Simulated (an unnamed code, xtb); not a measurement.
Breaking the N1–H2 bond in NH3 (SMILES N) (multiplicity 1 held, fragments rigid). Energies count from the point at 1.014 Å.
Geometry at that point (charge 0, multiplicity 1):
```xyz
4

N      0.0004    -0.0009     0.1116
H     -0.5856    -0.7374    -0.2646
H     -0.3489     0.8782    -0.2523
H      0.9319    -0.1345    -0.2646
```

Unrestricted levels (U-) break spin symmetry where that is lower. Active spaces are followed from a long bond inwards. Levels need not reach the same state.

Frozen-core correlation.

Run with the unnamed code (Gaussian orbitals); xtb for the GFN methods. Each number belongs to the level named beside it. The GFN methods have no spin term and hold the electronic entropy of 300 K.

Energies in kcal/mol.

| R (Å) | GFN2-xTB | U-MP2/cc-pVDZ | U-SCS-MP2/cc-pVDZ | FIC-MRCISD+Q on CASSCF(2,2)/cc-pVDZ |
|---|---|---|---|---|
| 0.811 | 33.7 | 36.8 | 37.1 | 37.2 |
| 0.912 | 6.3 | 7.6 | 7.8 | 7.9 |
| 1.014 | 0.0 | 0.0 | 0.0 | 0.0 |
| 1.115 | 3.9 | 4.0 | 3.8 | 3.6 |
| 1.216 | 12.6 | 13.9 | 13.5 | 13.0 |
| 1.368 | 28.8 | 33.5 | 32.7 | 31.4 |
| 1.520 | 45.7 | 61.9 | 61.3 | 50.0 |
| 1.774 | 71.7 | 94.5 | 94.5 | 75.3 |
| 2.027 | 92.8 | 103.9 | 103.8 | 91.2 |
| 2.331 | 111.3 | 107.0 | 106.8 | 100.7 |
| 2.737 | 126.5 | 108.0 | 107.7 | 105.1 |
| 3.243 | 135.2 | 108.4 | 108.1 | 106.5 |

Doubts at one or more of the structures used: a spin-contaminated determinant (U-MP2/cc-pVDZ, U-SCS-MP2/cc-pVDZ).

The unnamed code is a quantum-chemistry and plane-wave program.
